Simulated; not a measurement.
For 1T (CdI2-type) ZrTe₂, RPBE (plane waves, PAW) gives:

| Property | Value |
|---|---|
| lattice parameter a | 4.038 Å |
| c axis length | 9.091 Å |
| enthalpy of formation | -0.909 eV/atom |

Task: What does HSE06 (PAW) give for the same quantities?

Result: 
- lattice constant a: 3.986 Å (decreases by 1.3 %)
- lattice parameter c: 7.064 Å (shrinks by 22 %)
- formation enthalpy: -1.071 eV/atom (moves by -0.162 eV/atom)

Changes are worked out from the printed values.

Each level is at its own relaxed cell. Under RPBE the layers drift apart and are barely bound, so its c is only loosely defined, and the large change in c mostly shows this failure of RPBE.

Levels without +SOC leave out spin–orbit coupling, which shifts energies and cells of such heavy elements.

Caveats: the chains of the reference Te drift far apart too, so its cell is well above the measured volume (RPBE); the cell comes from a level without a dispersion term, which matters for the spacing of layers, chains or molecules (RPBE, HSE06); the relaxation could not lower the start's symmetry, so the cell can be a saddle point above a distorted one (RPBE, HSE06). The program's density-functional and Hartree–Fock values are scalar-relativistic unless marked +SOC, with PAW data made under PBE.
